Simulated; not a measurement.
Input file:

```yaml
crystal:
  periodic: [false, false, false]
  atoms:
    - {symbol: O, position_ang: [0.000000, 0.000000, 0.000000]}
    - {symbol: C, position_ang: [0.000000, 0.000000, 1.150340]}
basis:
  gaussian: {orbitals: cc-pVTZ}
magnetization: {spin_polarized: false}
correlation: {method: ccsdt_q, electrons: outside_noble_gas}
```

```sh
$ dft run in.yaml --threads 1 --pin off --events-out ev --progress --plain --max-ram 3956MiB --backend cpu
```

(1) Roughly how long does this take on 1 thread of AMD EPYC 7R13, shared host, and how much host memory?

```
722 factors; integrals over basis functions are off by at most 1.5e-7 eV
mean field evaluation 1: about -3067.5275 eV, gradient 2.6e1 eV
mean field evaluation 2: about -3067.5291 eV, gradient 2.7e1 eV
mean field evaluation 4: about -3068.7985 eV, gradient 1.8e0 eV
mean field evaluation 8: about -3068.8085 eV, gradient 7.8e-5 eV
mean field evaluation 16: about -3068.8084 eV, gradient 1.9e-1 eV
mean field -3068.80845093 eV, -112.7766304586 hartree, gradient 9.1e-7 eV, S^2 0.000000; 0 other end points of the search recorded, 0 dependent functions left out
2 core orbitals not correlated: weight in the atoms' cores, before any rotation towards them, 1.000 or more for the frozen orbitals, at most 0.000 for the correlated occupied ones
reference -3068.80845093 eV, -112.7766304586 hartree; 5, 5 occupied and 53, 53 virtual orbitals, 722 factors
second order -9.76171540 eV of doubles, -0.00000000 eV of singles
cycle   1  -9.38808349 eV  change    3.7e-1 eV  update   1.1e-1
cycle   2  -9.97828991 eV  change   -5.9e-1 eV  update   7.0e-2
cycle   3  -10.36659407 eV  change   -3.9e-1 eV  update   2.2e-2
cycle   4  -10.31912321 eV  change    4.7e-2 eV  update   7.3e-3
cycle   5  -10.29492279 eV  change    2.4e-2 eV  update   2.4e-3
cycle   6  -10.30198003 eV  change   -7.1e-3 eV  update   6.4e-4
cycle   7  -10.30338539 eV  change   -1.4e-3 eV  update   2.7e-4
cycle   8  -10.30306616 eV  change    3.2e-4 eV  update   7.6e-5
cycle   9  -10.30302366 eV  change    4.2e-5 eV  update   3.2e-5
cycle  10  -10.30306047 eV  change   -3.7e-5 eV  update   9.5e-6
cycle  11  -10.30304600 eV  change    1.4e-5 eV  update   3.2e-6
cycle  12  -10.30305196 eV  change   -6.0e-6 eV  update   1.2e-6
cycle  13  -10.30305374 eV  change   -1.8e-6 eV  update   4.6e-7
cycle  14  -10.30305394 eV  change   -2.0e-7 eV  update   1.4e-7
perturbative correction -0.03264814 eV, -0.0011997969 hartree
Total energy: -3079.14415301 eV, -113.1564605041 hartree
```

For the same geometry and basis RCCSDTQ lies 4.4 meV higher.

Results:

(1) 30 s wall and 0.44 GiB.
